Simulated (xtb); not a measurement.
Species: C4H6, SMILES `C#CCC` (charge 0, multiplicity 1).

Problem. Give a relaxed geometry from GFN2-xTB in xtb.

Solution. the end point of this relaxation (outside a Z-matrix the atoms follow the SMILES, hydrogens last).
Bond lengths (Å): C1–C2 1.196, C1–H5 1.049, C2–C3 1.449, C3–C4 1.529, C3–H6 1.094, C3–H7 1.094, C4–H8 1.088, C4–H9 1.088, C4–H10 1.088. Angles (°): C2–C1–H5 179.7, C1–C2–C3 178.9, C2–C3–C4 111.2, C2–C3–H6 108.8, C2–C3–H7 108.8, C4–C3–H6 109.9, C4–C3–H7 109.9, H6–C3–H7 108.1, C3–C4–H8 110.4, C3–C4–H9 110.4, C3–C4–H10 110.2, H8–C4–H9 108.3, H8–C4–H10 108.7, H9–C4–H10 108.7.
